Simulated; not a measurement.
# CH4N2O (urea), step by step

Aim: a series of 18 runs (HF/STO-3G, UHF/STO-3G, HF/3-21G, UHF/3-21G, HF/6-31G*, UHF/6-31G*, B3LYP/6-31G*, PBE/def2-SVP, and more) of CH4N2O. 

The calculation is run with an electronic-structure code.

### Step 1. The system as given

CH4N2O has 8 atoms, charge 0, and is taken as a singlet. As SMILES, `NC(N)=O`. The coordinates come from a PBE0-D4/def2-TZVP relaxation. This is one conformer, not always the lowest. The run starts from this shape.

Bond lengths: N1–C2 1.376 Å, C2–N3 1.376 Å, C2–O4 1.211 Å, N1–H5 1.006 Å, N1–H6 1.006 Å, N3–H7 1.006 Å, N3–H8 1.006 Å. Angles: N1–C2–N3 114.1°, N1–C2–O4 122.9°, N3–C2–O4 122.9°, C2–N1–H5 113.4°, C2–N1–H6 118.4°, C2–N3–H7 113.4°, C2–N3–H8 118.4°, H5–N1–H6 115.2°, H7–N3–H8 115.2°.

### Step 2. A geometry optimisation at HF/STO-3G (paw set gaussian, start density atoms) (run 1)

input.yaml

```yaml
crystal:
  periodic: [false, false, false]
  atoms:
    - {symbol: "N", position_ang: [-0.091180, 1.153200, -0.236100]}
    - {symbol: C, position_ang: [-0.242410, -0.206120, -0.390990]}
    - {symbol: "N", position_ang: [0.326430, -0.953280, 0.615330]}
    - {symbol: O, position_ang: [-0.825140, -0.701360, -1.330440]}
    - {symbol: H, position_ang: [-0.670530, 1.692970, -0.856600]}
    - {symbol: H, position_ang: [-0.003880, 1.521090, 0.696140]}
    - {symbol: H, position_ang: [0.387130, -1.933960, 0.399490]}
    - {symbol: H, position_ang: [1.119580, -0.572540, 1.103170]}
basis:
  gaussian: {orbitals: STO-3G}
hamiltonian: {xc: hf}
relax: {f_tol: 0.002}
output: {orbitals: {seedname: orbitals}}
```

Started as:

```
$ dft run input.yaml --threads 1 --pin off --max-ram 3480MiB --events-out events.jsonl --progress --plain --runs-dir runs
```

The program printed:

```text
Warning: RAYON_NUM_THREADS=1 ignored (pool sized by the plan → 1); use --threads N
The last accepted step is kept in runs//last_step.txt (removed where the run ends without a failure and the disk answers)
[... 75 lines left out ...]
Total energy: -6014.49777440 eV, -221.0287164362 hartree
[... 8 lines left out ...]
Dipole moment:     0.173577     0.147550     0.279905 e Å
```

Run time: 5.4 s. Hardware: 1 thread of INTEL XEON PLATINUM 8581C at 2.10GHz (Emerald Rapids), shared host; peak memory 0.12 GiB.

The path in brief:

| step | energy from the first frame kept (eV) | largest force (eV/Å) |
| --- | --- | --- |
| 1 | 0.0000 | 2.1969 |
| 2 | -0.1862 | 1.0573 |
| 3 | -0.2478 | 0.8426 |
| 4 | -0.2771 | 0.5526 |
| 5 | -0.2726 | 1.0127 |
| 6 | -0.2860 | 0.1066 |
| 7 | -0.2868 | 0.0399 |
| 8 | -0.2868 | 0.0056 |
| 9 | -0.2868 | 0.0033 |
| 10 | -0.2868 | 0.0021 |

After the run. Bond lengths: N1–C2 1.446 Å, C2–N3 1.446 Å, C2–O4 1.217 Å, N1–H5 1.028 Å, N1–H6 1.028 Å, N3–H7 1.028 Å, N3–H8 1.028 Å. Angles: N1–C2–N3 111.5°, N1–C2–O4 124.2°, N3–C2–O4 124.2°, C2–N1–H5 109.9°, C2–N1–H6 110.7°, C2–N3–H7 109.9°, C2–N3–H8 110.7°, H5–N1–H6 108.9°, H7–N3–H8 108.9°.

### Step 3. Vibrational wavenumbers at HF/STO-3G (paw set gaussian, start density atoms) (run 2)

job.yaml

```yaml
crystal:
  periodic: [false, false, false]
  atoms:
    - {symbol: N, position_ang: [-0.004491, 1.204418, -0.253347]}
    - {symbol: C, position_ang: [-0.249773, -0.212332, -0.402780]}
    - {symbol: N, position_ang: [0.287082, -0.964195, 0.709046]}
    - {symbol: O, position_ang: [-0.834979, -0.709800, -1.346467]}
    - {symbol: H, position_ang: [-0.642100, 1.735546, -0.859638]}
    - {symbol: H, position_ang: [-0.149575, 1.498056, 0.721189]}
    - {symbol: H, position_ang: [0.386270, -1.953020, 0.447100]}
    - {symbol: H, position_ang: [1.207566, -0.598673, 0.984898]}
basis:
  gaussian:
    orbitals: STO-3G
phonons:
  temperatures: {t_min: 298.15, t_max: 298.15, t_step: 1}
hamiltonian:
  xc: hf
magnetization:
  spin_polarized: false
```

Started as:

```
$ dft run job.yaml --threads 1 --pin off --max-ram 3480MiB --events-out events.jsonl --progress --plain --runs-dir runs
```

The program printed:

```text
Warning: RAYON_NUM_THREADS=1 ignored (pool sized by the plan → 1); use --threads N
[... 149 lines left out ...]
Total energy: -6014.49778502 eV, -221.0287168265 hartree
[... 8 lines left out ...]
Dipole moment:     0.173576     0.147554     0.279903 e Å
Vibrations: 336.06 371.41 465.51 575.41 631.38 861.66 917.82 1028.76 1275.95 1394.48 1567.75 1942.30 1946.54 2146.74 3949.74 3951.08 4146.63 4148.10 cm⁻¹, zero-point energy 1.962503 eV
```

Wall time 6 s (1 thread of INTEL XEON PLATINUM 8581C at 2.10GHz (Emerald Rapids), shared host); peak memory 0.093 GiB.

Runs 3 to 5 aren't shown in full; the table further down has their settings and results.

### Step 4. The harmonic vibrations at HF/3-21G (paw set gaussian, start density atoms) (run 6)

in.yaml

```yaml
crystal:
  periodic: [false, false, false]
  atoms:
    - {symbol: N, position_ang: [-0.232116, 1.129581, -0.177617]}
    - {symbol: C, position_ang: [-0.253381, -0.215397, -0.408607]}
    - {symbol: N, position_ang: [0.436457, -0.955867, 0.507152]}
    - {symbol: O, position_ang: [-0.840126, -0.714186, -1.354774]}
    - {symbol: H, position_ang: [-0.721348, 1.712746, -0.818737]}
    - {symbol: H, position_ang: [0.239814, 1.550246, 0.589072]}
    - {symbol: H, position_ang: [0.450410, -1.943055, 0.381824]}
    - {symbol: H, position_ang: [0.920290, -0.564069, 1.281688]}
basis:
  gaussian: {orbitals: 3-21G.json}
hamiltonian: {xc: hf}
phonons: {temperatures: {t_min: 298.15, t_max: 298.15, t_step: 1}}
```

The basis set 3-21G is read from a file made from the Basis Set Exchange's data (not shown).

Started as:

```
$ dft run in.yaml --threads 1 --pin off --max-ram 3480MiB --events-out events.jsonl --progress --plain --runs-dir runs
```

The program printed:

```text
Warning: RAYON_NUM_THREADS=1 ignored (pool sized by the plan → 1); use --threads N
[... 263 lines left out ...]
Total energy: -6060.97755352 eV, -222.7368168137 hartree
[... 8 lines left out ...]
Dipole moment:     0.466233     0.396339     0.751810 e Å
Vibrations: 255.30 529.28 545.25 567.96 612.31 618.19 895.55 1020.12 1101.19 1262.68 1524.08 1793.68 1822.86 1900.00 3794.65 3802.87 3921.80 3925.37 cm⁻¹, zero-point energy 1.853138 eV
```

Wall time 12 s (1 thread of INTEL XEON PLATINUM 8581C at 2.10GHz (Emerald Rapids), shared host); peak memory 0.1 GiB.

Runs 7 to 17 aren't shown in full; the table further down has their settings and results.

### Step 5. Vibrational wavenumbers at MP2/6-31G(d) (Cartesian functions, paw set gaussian, start density atoms) (run 18)

molecule.yaml

```yaml
crystal:
  periodic: [false, false, false]
  atoms:
    - {symbol: N, position_ang: [-0.058557, 1.165141, -0.235304]}
    - {symbol: C, position_ang: [-0.241464, -0.205267, -0.389389]}
    - {symbol: N, position_ang: [0.314156, -0.947862, 0.647461]}
    - {symbol: O, position_ang: [-0.831013, -0.706430, -1.340075]}
    - {symbol: H, position_ang: [-0.646750, 1.696743, -0.865817]}
    - {symbol: H, position_ang: [-0.074318, 1.511613, 0.716617]}
    - {symbol: H, position_ang: [0.368890, -1.932938, 0.417794]}
    - {symbol: H, position_ang: [1.169056, -0.581000, 1.048714]}
basis:
  gaussian: {orbitals: "6-31G*"}
phonons: {temperatures: {t_min: 298.15, t_max: 298.15, t_step: 1}}
correlation: {method: mp2}
```

Started as:

```
$ dft run molecule.yaml --threads 1 --pin off --max-ram 3480MiB --events-out events.jsonl --progress --plain --runs-dir runs
```

The program printed:

```text
Warning: RAYON_NUM_THREADS=1 ignored (pool sized by the plan → 1); use --threads N
[... 26 lines left out ...]
4 core orbitals not correlated: weight in the atoms' cores, before any rotation towards them, 1.000 or more for the frozen orbitals, at most 0.000 for the correlated occupied ones
[... 87 lines left out ...]
4 core orbitals not correlated: weight in the atoms' cores, before any rotation towards them, 1.000 or more for the frozen orbitals, at most 0.000 for the correlated occupied ones
[... 86 lines left out ...]
4 core orbitals not correlated: weight in the atoms' cores, before any rotation towards them, 1.000 or more for the frozen orbitals, at most 0.000 for the correlated occupied ones
[... 86 lines left out ...]
4 core orbitals not correlated: weight in the atoms' cores, before any rotation towards them, 1.000 or more for the frozen orbitals, at most 0.000 for the correlated occupied ones
[... 85 lines left out ...]
Dipole moment:     0.334657     0.284485     0.539677 e Å
[... 1 line left out ...]
Checks for a lower state left out: cluster_reference
```

Wall time 51 s (1 thread of INTEL XEON PLATINUM 8581C at 2.10GHz (Emerald Rapids), shared host); peak memory 0.14 GiB.

### Step 6. Overview of the runs

```csv
run,level,task,walk f tol,partner,energy (Eh),dipole moment (D),wall time
1,"HF/STO-3G (paw set gaussian, start density atoms)",optimise,0.002,base,-221.028716,1.73,5.4 s
2,"HF/STO-3G (paw set gaussian, start density atoms)",frequencies,–,base,-221.028717,1.73,6 s
3,"UHF/STO-3G (paw set gaussian, start density atoms)",energy,–,cation,-220.801576,–,0.42 s
4,"UHF/STO-3G (paw set gaussian, start density atoms)",optimise,–,cation,-220.857366,–,4.8 s
5,"HF/3-21G (paw set gaussian, start density atoms)",optimise,0.002,base,-222.736816,4.66,3.6 s
6,"HF/3-21G (paw set gaussian, start density atoms)",frequencies,–,base,-222.736817,4.66,12 s
7,"UHF/3-21G (paw set gaussian, start density atoms)",energy,–,cation,-222.433361,–,1.4 s
8,"UHF/3-21G (paw set gaussian, start density atoms)",optimise,–,cation,-222.459099,–,5.4 s
9,"HF/6-31G* (Cartesian functions, paw set gaussian, start density atoms)",optimise,0.002,base,-223.984690,3.85,5.7 s
10,"HF/6-31G* (Cartesian functions, paw set gaussian, start density atoms)",frequencies,–,base,-223.984690,3.85,27 s
11,"UHF/6-31G* (Cartesian functions, paw set gaussian, start density atoms)",energy,–,cation,-223.664765,–,2.6 s
12,"UHF/6-31G* (Cartesian functions, paw set gaussian, start density atoms)",optimise,–,cation,-223.692778,–,23 s
13,"B3LYP/6-31G* (Cartesian functions, paw set gaussian, start density atoms)",optimise,0.002,base,-225.260458,3.49,12 s
14,"B3LYP/6-31G* (Cartesian functions, paw set gaussian, start density atoms)",frequencies,–,base,-225.260458,3.49,47 s
15,"PBE/def2-SVP (paw set gaussian, start density atoms)",optimise,0.002,base,-224.851612,3.64,11 s
16,"PBE/def2-SVP (paw set gaussian, start density atoms)",frequencies,–,base,-224.851612,3.64,35 s
17,"MP2/6-31G* (Cartesian functions, paw set gaussian, start density atoms)",optimise,0.002,base,-224.607453,3.34,11 s
18,"MP2/6-31G* (Cartesian functions, paw set gaussian, start density atoms)",frequencies,–,base,-224.607453,3.34,51 s
```

### Step 7. Results

| quantity | value |
| --- | --- |
| run 18, MP2/6-31G*: total energy | -224.60745 Eh |
| run 18, MP2/6-31G*: dipole moment (correlated density) | 3.34 D |
| run 18, MP2/6-31G*: correlation energy (4 core orbitals frozen) | -626.0 mEh |
| run 18, MP2/6-31G*: largest force on an atom | 0.000 eV/Å |
| run 18, MP2/6-31G*: lowest harmonic wavenumber | 411 cm⁻¹ |
| run 18, MP2/6-31G*: highest harmonic wavenumber | 3718 cm⁻¹ |
| run 18, MP2/6-31G*: zero-point energy | 171.0 kJ/mol |
| vertical ionisation energy (to the doublet cation), HF/STO-3G | 6.181 eV |
| vertical ionisation energy (to the doublet cation), HF/3-21G | 8.257 eV |
| vertical ionisation energy (to the doublet cation), HF/6-31G* | 8.706 eV |
| adiabatic ionisation energy (to the doublet cation, no zero-point term), HF/STO-3G | 4.663 eV |
| adiabatic ionisation energy (to the doublet cation, no zero-point term), HF/3-21G | 7.557 eV |
| adiabatic ionisation energy (to the doublet cation, no zero-point term), HF/6-31G* | 7.943 eV |

What this shows: At HF/STO-3G: the vertical ionisation energy comes to 6.18 eV (143 kcal/mol). In a minimal basis such a difference can be off by several eV, whatever the method. At HF/3-21G: removing an electron at fixed nuclei costs 8.26 eV (797 kJ/mol). At HF/6-31G*: removing an electron at fixed nuclei costs 8.71 eV (201 kcal/mol). At HF/STO-3G: the adiabatic ionisation energy (to the doublet cation, no zero-point term) is 4.66 eV (108 kcal/mol). At HF/3-21G: the adiabatic ionisation energy (to the doublet cation, no zero-point term) is 7.56 eV (729 kJ/mol). Totals of different functionals can't be ranked against each other. In runs 1, 2, 3, 4 the basis is minimal, so the values are rough. All runs together took 4.4 min, the longest 51 s.
